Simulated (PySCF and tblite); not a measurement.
Results of a calculation; reference values are marked as such.
Stationary points of C4H8S at B3LYP-D3(BJ)/def2-SVP, in Å:

Structure A

```
 1 C     0.460   -0.977   -0.200
 2 C    -0.986   -0.406   -0.260
 3 C    -0.958    1.081    0.138
 4 S     0.692    1.711   -0.349
 5 C     1.423    0.138    0.242
 6 H     0.530   -1.835    0.488
 7 H     0.755   -1.338   -1.196
 8 H    -1.377   -0.501   -1.284
 9 H    -1.671   -0.962    0.399
10 H    -1.734    1.676   -0.365
11 H    -1.083    1.207    1.226
12 H     1.517    0.177    1.340
13 H     2.432    0.028   -0.180
```

Structure B

```
 1 C     0.395   -0.962    0.110
 2 C    -0.886   -0.335   -0.447
 3 C    -1.053    1.013    0.258
 4 S     0.648    1.717    0.441
 5 C     1.478    0.116    0.031
 6 H     0.236   -1.254    1.162
 7 H     0.691   -1.868   -0.444
 8 H    -0.777   -0.175   -1.533
 9 H    -1.767   -0.979   -0.294
10 H    -1.675    1.717   -0.312
11 H    -1.500    0.887    1.256
12 H     2.301   -0.056    0.740
13 H     1.904    0.180   -0.983
```

The path came from a restrained scan, a climbing-image band and a saddle search at GFN2-xTB; energies are PBE0/pcSseg-1 + D3(BJ), IEF-PCM chloroform//B3LYP-D3(BJ)/def2-SVP, thermal terms GFN2-xTB.

**Question.** Which structure is a saddle point, and along which motion?

**Answer.** A: one imaginary mode (66i cm⁻¹ at GFN2-xTB, mostly on C2, C1, H8), along the inversion of the 5-membered ring (1–2–3–4–5).

**Question.** Give their symmetry and energies above the lowest.

**Answer.** A Cs, 2.5 kcal/mol; B C2, 0.0 kcal/mol.

The run behind this (13 atoms in its input) took 97 s on one thread of Intel Xeon Platinum 8488C, with a peak memory of 0.78 GiB. The host was shared with other jobs, which can slow a run.
